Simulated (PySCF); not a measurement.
**SiH (SMILES [SiH]): UBHLYP/def2-TZVPPD**

What is the vertical doublet–quartet gap of SiH at UBHLYP/def2-TZVPPD? The job is set up through a Python script.

Program for the calculation: PySCF 2.14.0.

11 further runs of the same task are left out: 1 that didn't finish, 10 set aside as unsound or not needed. Runs told in other sessions of the task aren't counted.

**1. The structure to begin with**

SiH has 2 atoms, charge 0, and is taken as a doublet. As SMILES, `[SiH]`. The coordinates come from a GFN2-xTB relaxation.

Bond lengths: Si1–H2 1.517 Å.

**2. A single-point energy at UBHLYP/def2-TZVPPD**

File run.py:

```python
from pyscf import gto, dft

mol = gto.M(
    atom='''
Si     0.000000     0.000000     0.000000
H      0.000000     0.000000     2.865883
''',
    charge=0,
    basis='def2-tzvppd',
    unit='bohr',
    verbose=4,
    spin=1,
    max_memory=1860,
)

calc0 = dft.UKS(mol)
calc0.xc = 'bhandhlyp'
calc0.conv_tol = 1e-10
calc0.grids.level = 5
calc0.kernel()
if not calc0.converged:
    calc0 = calc0.newton().run(calc0.mo_coeff, calc0.mo_occ)

etot = calc0.e_tot
print('Final energy', etot)
```

Command:

```sh
$ OMP_NUM_THREADS=1 python run.py
```

The program printed:

```text
PySCF version 2.14.0

[INPUT] num. atoms = 2
[INPUT] num. electrons = 15
[INPUT] charge = 0
[INPUT] spin (= nelec alpha-beta = 2S) = 1
[INPUT] symmetry False subgroup None
[INPUT] Mole.unit = bohr
[INPUT] Symbol           X                Y                Z      unit          X                Y                Z       unit  Magmom
[INPUT]  1 Si     0.000000000000   0.000000000000   0.000000000000 AA    0.000000000000   0.000000000000   0.000000000000 Bohr   0.0
[INPUT]  2 H      0.000000000000   0.000000000000   1.516559972763 AA    0.000000000000   0.000000000000   2.865883000000 Bohr   0.0

nuclear repulsion = 4.8850563683165
number of shells = 23
number of NR pGTOs = 88
number of NR cGTOs = 65
basis = def2-tzvppd
ecp = {}

[... 32 lines left out ...]
[... the frontier-level lines of each cycle are left out ...]
[... 44 lines left out ...]
converged SCF energy = -289.993204971542  <S^2> = 0.75784756  2S+1 = 2.0078322
Final energy -289.99320497154207
```

Wall time 4.8 s (1 thread of Arm Neoverse V2, shared host); peak memory 0.31 GiB.

**3. The quartet, same level**

File input.py:

```python
from pyscf import gto, dft

mol = gto.M(
    atom='''
Si       0.000000       0.000000       0.000000
H        0.000000       0.000000       1.516560
''',
    verbose=3,
    basis='def2-tzvppd',
    max_memory=1860,
    spin=3,
)

mf = dft.UKS(mol, xc='bhandhlyp')
mf.conv_tol = 1e-10
mf.grids.level = 5
mf.kernel()
if not mf.converged:
    mf = mf.newton().run(mf.mo_coeff, mf.mo_occ)

energy = mf.e_tot
print('Final energy', energy)
```

Command:

```sh
$ OMP_NUM_THREADS=1 python input.py
```

The program printed:

```text
WARN: HOMO -0.110587181547934 >= LUMO -0.26678467997581

converged SCF energy = -289.924407002532  <S^2> = 3.7528001  2S+1 = 4.0013998
Final energy -289.92440700253206
```

Run time: 4.8 s. Hardware: 1 thread of Arm Neoverse V2, shared host; peak memory 0.31 GiB.

**4. Outcome**

Level: UBHLYP/def2-TZVPPD.

| quantity | value |
| --- | --- |
| doublet: total energy | -289.99320 Eh |
| doublet: dipole moment | 0.13 D |
| doublet: HOMO energy (highest over α and β) | -6.30 eV |
| doublet: LUMO energy (lowest over α and β) | -2.18 eV |
| doublet: ⟨S²⟩ | 0.758 |
| quartet: total energy | -289.92441 Eh |
| quartet: dipole moment | 0.02 D |
| quartet: HOMO energy (highest over α and β) | -6.63 eV |
| quartet: LUMO energy (lowest over α and β) | -4.07 eV |
| quartet: ⟨S²⟩ | 3.753 |
| vertical energy of the quartet above the doublet | 1.872 eV |

In words: At this shape the quartet lies 1.87 eV (43 kcal/mol) above the doublet.
